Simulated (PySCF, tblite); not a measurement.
# C3H3Cl: deprotonation, part 3 of 3

tblite 0.8.0 and PySCF 2.14.0. Atoms count from 0.

## Step 21: Single point (C3H3Cl): wB97X-D3(BJ)/def2-SVP

Geometry: PBE0-D3(BJ)/ma-def2-SVP.

The job: settings as JSON, then the geometry in Å.

```
{"job": {"kind": "sp", "xc": "wB97X", "basis": "def2-SVP", "d3": "d3bj", "grid": 2}, "charge": 0, "multiplicity": 1}
C      1.615489    -0.263570    -0.504533
C      0.507402    -0.126304    -0.036541
C     -0.815506     0.028582     0.529305
Cl    -1.712064     1.415968    -0.183329
H      2.598729    -0.382912    -0.922215
H     -0.762867     0.209107     1.612028
H     -1.427292    -0.867039     0.352495
```

What it wrote:

```text
coarse grid: 6744 points
cycle   1  E = -575.9647191619  dE =  4.491e-01  |g| = 4.003e-01  |ddm| = 2.819e+00
cycle   2  E = -575.9827696474  dE = -1.805e-02  |g| = 3.532e-01  |ddm| = 9.028e-01
cycle   3  E = -576.0118708445  dE = -2.910e-02  |g| = 6.240e-02  |ddm| = 3.441e-01
cycle   4  E = -576.0126206997  dE = -7.499e-04  |g| = 3.536e-02  |ddm| = 9.033e-02
cycle   5  E = -576.0129387076  dE = -3.180e-04  |g| = 3.862e-03  |ddm| = 3.877e-02
cycle   6  E = -576.0129449911  dE = -6.284e-06  |g| = 8.604e-04  |ddm| = 1.086e-02
final grid: 61488 points
cycle   7  E = -576.0726763320  dE = -7.609e-06  |g| = 1.622e-03  |ddm| = 1.488e-02
cycle   8  E = -576.0726768275  dE = -4.955e-07  |g| = 7.051e-04  |ddm| = 3.921e-03
cycle   9  E = -576.0726769413  dE = -1.138e-07  |g| = 1.387e-04  |ddm| = 9.911e-04
cycle  10  E = -576.0726769460  dE = -4.776e-09  |g| = 9.863e-05  |ddm| = 2.579e-04
converged SCF energy = -576.0726769460
```

Run time: 1.3 s. Hardware: 1 thread of Arm Neoverse V1, shared host.

## Step 22: Single point (C3H2Cl−, [CH-]=C=CCl): wB97X-D3(BJ)/def2-SVP

Geometry: PBE0-D3(BJ)/ma-def2-SVP.

The job: settings as JSON, then the geometry in Å.

```
{"job": {"kind": "sp", "xc": "wB97X", "basis": "def2-SVP", "d3": "d3bj", "grid": 2}, "charge": -1, "multiplicity": 1}
C      1.827562    -0.139054    -0.105605
C      0.541326    -0.126384    -0.069750
C     -0.784988    -0.103259     0.097466
Cl    -1.732940     1.424961    -0.022797
H      2.351925    -0.307271    -1.058459
H     -1.434289    -0.939230     0.356255
```

What it wrote:

```text
coarse grid: 6128 points
cycle   1  E = -575.3463960530  dE =  3.551e-01  |g| = 3.812e-01  |ddm| = 2.817e+00
cycle   2  E = -575.3642232717  dE = -1.783e-02  |g| = 3.386e-01  |ddm| = 9.080e-01
cycle   3  E = -575.3935290243  dE = -2.931e-02  |g| = 7.012e-02  |ddm| = 4.053e-01
cycle   4  E = -575.3949071670  dE = -1.378e-03  |g| = 2.458e-02  |ddm| = 9.368e-02
cycle   5  E = -575.3951133778  dE = -2.062e-04  |g| = 8.815e-03  |ddm| = 4.582e-02
cycle   6  E = -575.3951389155  dE = -2.554e-05  |g| = 1.890e-03  |ddm| = 1.751e-02
cycle   7  E = -575.3951417771  dE = -2.862e-06  |g| = 7.426e-04  |ddm| = 9.284e-03
final grid: 56120 points
cycle   8  E = -575.4550761623  dE = -5.551e-06  |g| = 1.579e-03  |ddm| = 8.520e-03
cycle   9  E = -575.4550767156  dE = -5.532e-07  |g| = 7.329e-04  |ddm| = 3.184e-03
cycle  10  E = -575.4550768416  dE = -1.260e-07  |g| = 1.131e-04  |ddm| = 9.688e-04
cycle  11  E = -575.4550768492  dE = -7.547e-09  |g| = 7.558e-05  |ddm| = 3.387e-04
converged SCF energy = -575.4550768492
```

Run time: 1.1 s. Hardware: 1 thread of Arm Neoverse V1, shared host.

## Step 23: Single point (C₃H₂Cl−, [C-]#CCCl): wB97X-D3(BJ)/def2-SVP

Geometry: PBE0-D3(BJ)/ma-def2-SVP.

The job: settings as JSON, then the geometry in Å.

```
{"job": {"kind": "sp", "xc": "wB97X", "basis": "def2-SVP", "d3": "d3bj", "grid": 2}, "charge": -1, "multiplicity": 1}
C      1.782398    -0.001050    -0.307178
C      0.582416     0.037043     0.053501
C     -0.746743     0.073395     0.548679
Cl    -2.140298     0.180106    -0.795839
H     -0.994496     0.962856     1.146640
H     -1.068351    -0.833587     1.081452
```

What it wrote:

```text
coarse grid: 6128 points
cycle   1  E = -575.3085988355  dE =  2.348e-01  |g| = 5.320e-01  |ddm| = 2.659e+00
cycle   2  E = -575.3173258441  dE = -8.727e-03  |g| = 5.495e-01  |ddm| = 1.592e+00
cycle   3  E = -575.3956452692  dE = -7.832e-02  |g| = 8.543e-02  |ddm| = 6.834e-01
cycle   4  E = -575.3975014344  dE = -1.856e-03  |g| = 3.240e-02  |ddm| = 1.264e-01
cycle   5  E = -575.3977870903  dE = -2.857e-04  |g| = 7.368e-03  |ddm| = 6.569e-02
cycle   6  E = -575.3978094623  dE = -2.237e-05  |g| = 1.882e-03  |ddm| = 2.300e-02
cycle   7  E = -575.3978116967  dE = -2.234e-06  |g| = 5.059e-04  |ddm| = 1.153e-02
final grid: 56120 points
cycle   8  E = -575.4572696710  dE = -6.706e-06  |g| = 1.772e-03  |ddm| = 1.069e-02
cycle   9  E = -575.4572702752  dE = -6.043e-07  |g| = 8.488e-04  |ddm| = 4.175e-03
cycle  10  E = -575.4572704378  dE = -1.626e-07  |g| = 1.106e-04  |ddm| = 1.054e-03
cycle  11  E = -575.4572704438  dE = -5.952e-09  |g| = 5.139e-05  |ddm| = 2.637e-04
converged SCF energy = -575.4572704438
```

It took 1.1 s on 1 thread of Arm Neoverse V1, shared host.

## Step 24: Deprotonation: wB97X-D3(BJ)/def2-SVP

This step combines the energies above: geometries from PBE0-D3(BJ)/ma-def2-SVP, zero-point and thermal terms from PBE0-D3(BJ)/ma-def2-SVP.

The job: settings as JSON, then the geometry in Å.

```
{"job": {"kind": "ac", "geom": {"xc": "PBE0", "basis": "ma-def2-SVP", "d3": "d3bj", "grid": 1}, "hess": 1, "level": {"xc": "wB97X", "basis": "def2-SVP", "d3": "d3bj"}}, "charge": 0, "multiplicity": 1}
C      1.615489    -0.263570    -0.504533
C      0.507402    -0.126304    -0.036541
C     -0.815506     0.028582     0.529305
Cl    -1.712064     1.415968    -0.183329
H      2.598729    -0.382912    -0.922215
H     -0.762867     0.209107     1.612028
H     -1.427292    -0.867039     0.352495
```

Output (the driver's rows laid out field by field):

```text
deprotonation site by site, wB97X-D3(BJ)/def2-SVP // PBE0-D3(BJ)/ma-def2-SVP

row 1
  formula                 C3H2Cl
  charge                  -1
  multiplicity            1
  smiles                  [CH-]=C=CCl
  kept                    yes
  pieces                  1
  point_group             C1
  atom                    2
  element                 C
  electronic              1621.51
  enthalpy                1588.81
  free_energy             1556.14
  share_gas               0.4092

row 2
  formula                 C3H2Cl
  charge                  -1
  multiplicity            1
  smiles                  [C-]#CCCl
  kept                    yes
  pieces                  1
  point_group             Cs
  atom                    0
  element                 C
  electronic              1615.75
  enthalpy                1588.49
  free_energy             1555.23
  share_gas               0.5908
```

Wall time 3.7 s (1 thread of Arm Neoverse V1, shared host).

Energy needed to remove a proton (kJ/mol, gas phase, 298 K for the thermal columns):

| site | product | electronic | enthalpy | free energy |
| --- | --- | --- | --- | --- |
| C2 | [CH-]=C=CCl | 1621.5 | 1588.8 | 1556.1 |
| C0 | [C-]#CCCl | 1615.8 | 1588.5 | 1555.2 |

## Step 25: Results

This closing draws on all 3 parts.

| quantity | value |
| --- | --- |
| strongest single infrared mode (GFN2-xTB) | 641 cm⁻¹, 28 km/mol |
| zero-point energy (GFN2-xTB) | 28.7 kcal/mol |
| point group | Cs |
| rotational constants (main isotopes) | 24.50, 3.04, 2.76 GHz |
| ΔH of deprotonation, C2 (wB97X-D3(BJ)/ma-def2-TZVP) | 1557.6 kJ/mol |
| ΔH of deprotonation, C0 (wB97X-D3(BJ)/ma-def2-TZVP) | 1553.0 kJ/mol |
| ΔH of deprotonation, C2 (wB97X-D3(BJ)/def2-SVP) | 1588.8 kJ/mol |
| ΔH of deprotonation, C0 (wB97X-D3(BJ)/def2-SVP) | 1588.5 kJ/mol |

**Reading.** No mode is imaginary among the 15: a minimum at this level. The strongest single mode, at 641 cm⁻¹, moves mainly H4. Unscaled tight-binding wavenumbers are off by several per cent, some by more. Its intensities can rank the bands wrongly. Over 3 steps the energy fell by 0.038 eV; of the close pairs, C0–H4 changed most, 1.049 to 1.075 Å (PBE0/ma-def2-SVP). At wB97X-D3(BJ)/ma-def2-TZVP the ΔH of deprotonation runs from 1553.0 kJ/mol (C0) to 1557.6 kJ/mol (C2). At wB97X-D3(BJ)/def2-SVP the ΔH of deprotonation runs from 1588.5 kJ/mol (C0) to 1588.8 kJ/mol (C2). def2-SVP has no diffuse functions, so free anions lie too high and their energies here are off.
